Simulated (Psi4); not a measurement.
# C2H7P (dimethylphosphine) at CAM-B3LYP/cc-pVTZ (density fitting, sweep point 9)

Aim: the vertical electron affinity of C2H7P (dimethylphosphine) at CAM-B3LYP/cc-pVTZ (density fitting, sweep point 9), from 2 runs. 

The results are computed with Psi4 1.11.

**1. The molecule**

C2H7P has 10 atoms, charge 0, and is taken as a singlet. As SMILES, `CPC`. The coordinates come from a PBE0-D4/def2-TZVP relaxation.

Bond lengths: C1–P2 1.844 Å, P2–C3 1.844 Å, C1–H4 1.092 Å, C1–H5 1.092 Å, C1–H6 1.092 Å, P2–H7 1.422 Å, C3–H8 1.092 Å, C3–H9 1.092 Å, C3–H10 1.092 Å. Some angles: C1–P2–C3 100.2°, C1–P2–H7 97.1°, C3–P2–H7 97.1°, P2–C1–H4 113.1°, P2–C1–H5 109.3°, P2–C1–H6 108.8°, P2–C3–H8 108.8°, P2–C3–H9 109.3°, P2–C3–H10 113.1°, H4–C1–H5 109.1°.

**2. The energy at CAM-B3LYP/cc-pVTZ (density fitting, sweep point 9)**

Contents of run.py:

```python
import psi4

psi4.set_memory('1600 MB')
psi4.set_num_threads(1)
psi4.core.set_output_file('output.dat', False)

molecule = psi4.geometry("""
C     -0.939890     0.562750    -0.912230
P      0.641740     0.851990    -0.010090
C      0.649850    -0.610720     1.112180
H     -1.045210    -0.461770    -1.274720
H     -1.003490     1.248870    -1.759000
H     -1.773550     0.787080    -0.243020
H      1.509100     0.316840    -1.001430
H     -0.090800    -0.454900     1.899770
H      1.627440    -0.693200     1.591080
H      0.424820    -1.546950     0.597430
symmetry c1
""")

psi4.set_options({
    'basis': 'cc-pVTZ',
    'reference': 'rks',
    'puream': True,
    'scf_type': 'df',
    'dft_radial_points': 99,
    'dft_spherical_points': 590,
})

energy_value = psi4.energy('cam-b3lyp')
print(f'total energy {energy_value:.8f} hartree = {energy_value * 27.211386:.5f} eV')
```

On the command line:

```sh
python run.py
```

output.dat:

```text
[...]
  Running in c1 symmetry.
[...]
  Nuclear repulsion =  113.554273228742375
[...]
  Multiplicity = 1
[...]
  Nalpha       = 17
  Nbeta        = 17
[...]
    Number of basis functions: 192
[...]
   @DF-RKS iter   1:  -421.49268790233123   -2.93239e-01   4.03031e-03 DIIS/ADIIS
[...]
   @DF-RKS iter   7:  -421.77487881772487   -3.42588e-07   8.14296e-07 DIIS
[...]
    Orbital Energies [Eh]
    ---------------------
    Doubly Occupied:
       1A    -77.147796     2A    -10.242628     3A    -10.242625
       4A     -6.611835     5A     -4.774880     6A     -4.774733
       7A     -4.769705     8A     -0.830690     9A     -0.771353
      10A     -0.632401    11A     -0.504553    12A     -0.496342
      13A     -0.471520    14A     -0.466887    15A     -0.401550
      16A     -0.396619    17A     -0.293082
[...]
  @DF-RKS Final Energy:  -421.77487881772487
   => Energetics <=
    Nuclear Repulsion Energy =            113.5542732287423746
    One-Electron Energy =                -804.2772887615252557
    Two-Electron Energy =                 296.2149453649706743
    DFT Exchange-Correlation Energy =     -27.2668086499126190
    Empirical Dispersion Energy =           0.0000000000000000
    VV10 Nonlocal Energy =                  0.0000000000000000
    Total Energy =                       -421.7748788177248684
[...]
 Multipole Moments:
 ------------------------------------------------------------------------------------
     Multipole            Electronic (a.u.)      Nuclear  (a.u.)        Total (a.u.)
 ------------------------------------------------------------------------------------
 L = 1.  Multiply by 2.5417464519 to convert [e a0] to [Debye]
 Dipole X            :          2.1435344           -2.3793677           -0.2358334
 Dipole Y            :          3.3786007           -3.8119923           -0.4333915
 Dipole Z            :          0.2751327           -0.3411502           -0.0660174
 Magnitude           :                                                    0.4977990
[...]
```

The script printed:

```text
total energy -421.77487882 hartree = -11477.07903 eV
```

It took 51 s on 1 thread of Intel Xeon at 2.70GHz, shared host; peak memory 1.4 GiB.

**3. The doublet anion**

Contents of c2h7p.py:

```python
import psi4

psi4.set_memory(1600000000)
psi4.set_num_threads(1)
psi4.set_output_file('c2h7p.out', False)

molecule = psi4.geometry("""
-1 2
C     -0.939890     0.562750    -0.912230
P      0.641740     0.851990    -0.010090
C      0.649850    -0.610720     1.112180
H     -1.045210    -0.461770    -1.274720
H     -1.003490     1.248870    -1.759000
H     -1.773550     0.787080    -0.243020
H      1.509100     0.316840    -1.001430
H     -0.090800    -0.454900     1.899770
H      1.627440    -0.693200     1.591080
H      0.424820    -1.546950     0.597430
units angstrom
symmetry c1
""")

options = {'basis': 'cc-pVTZ', 'reference': 'uks', 'puream': True, 'scf_type': 'df', 'dft_radial_points': 99, 'dft_spherical_points': 590, 'maxiter': 100}
psi4.set_options(options)

energy_value = psi4.energy('cam-b3lyp')
print(f'cam-b3lyp energy: {energy_value:.10f} Eh')
```

On the command line:

```sh
python c2h7p.py
```

c2h7p.out:

```text
[...]
  Running in c1 symmetry.
[...]
  Nuclear repulsion =  113.554273228742375
[...]
  Multiplicity = 2
[...]
  Nalpha       = 18
  Nbeta        = 17
[...]
    Number of basis functions: 192
[...]
   @DF-UKS iter   1:  -421.20804203487205   -8.59353e-03   4.82775e-03 ADIIS/DIIS
[...]
   @DF-UKS iter  10:  -421.67196992375318   -1.20031e-07   5.17065e-07 DIIS
[...]
   @S^2 Observed:                7.529390166E-01
[...]
    Orbital Energies [Eh]
    ---------------------
    Alpha Occupied:
       1A    -76.944548     2A    -10.047716     3A    -10.047707
       4A     -6.406596     5A     -4.570221     6A     -4.569197
       7A     -4.565203     8A     -0.640035     9A     -0.585507
      10A     -0.439847    11A     -0.318041    12A     -0.309574
      13A     -0.285342    14A     -0.283300    15A     -0.210912
      16A     -0.206349    17A     -0.099993    18A      0.129076
    Alpha Virtual:
      19A      0.217452    20A      0.272530    21A      0.279710
      22A      0.288687    23A      0.308740    24A      0.311888
      25A      0.313486    26A      0.330325    27A      0.433916
[...]
  @DF-UKS Final Energy:  -421.67196992375318
   => Energetics <=
    Nuclear Repulsion Energy =            113.5542732287423746
    One-Electron Energy =                -810.7916104381853302
    Two-Electron Energy =                 302.9394642488472300
    DFT Exchange-Correlation Energy =     -27.3740969631573847
    Empirical Dispersion Energy =           0.0000000000000000
    VV10 Nonlocal Energy =                  0.0000000000000000
    Total Energy =                       -421.6719699237531813
[...]
 Multipole Moments:
 ------------------------------------------------------------------------------------
     Multipole            Electronic (a.u.)      Nuclear  (a.u.)        Total (a.u.)
 ------------------------------------------------------------------------------------
 L = 1.  Multiply by 2.5417464519 to convert [e a0] to [Debye]
 Dipole X            :          2.0891151           -2.3793677           -0.2902526
 Dipole Y            :          3.3650575           -3.8119923           -0.4469347
 Dipole Z            :          0.3105228           -0.3411502           -0.0306273
 Magnitude           :                                                    0.5337933
[...]
```

The script printed:

```text
cam-b3lyp energy: -421.6719699238 Eh
```

It took 1.7 min on 1 thread of Intel Xeon at 2.70GHz, shared host; peak memory 1.4 GiB.

**4. Outcome**

At CAM-B3LYP/cc-pVTZ (density fitting, sweep point 9):

| quantity | value |
| --- | --- |
| singlet C2H7P: total energy | -421.77488 Eh |
| singlet C2H7P: dipole moment | 1.27 D |
| singlet C2H7P: HOMO energy | -7.98 eV |
| singlet C2H7P: LUMO energy | 1.67 eV |
| singlet C2H7P: HOMO–LUMO gap | 9.64 eV |
| doublet anion: total energy | -421.67197 Eh |
| doublet anion: HOMO energy (highest over α and β) | 3.51 eV |
| doublet anion: LUMO energy (lowest over α and β) | 5.92 eV |
| doublet anion: ⟨S²⟩ | 0.753 |
| vertical electron affinity (to the doublet anion) | -2.800 eV |

The anion lies 2.80 eV (65 kcal/mol) above the neutral: the electron isn't bound at this level, and such a value depends on the basis. Without diffuse functions anions come out too high. The HOMO (doublet anion) lies at positive energy, 3.51 eV; only total energies tell whether the electron is bound.
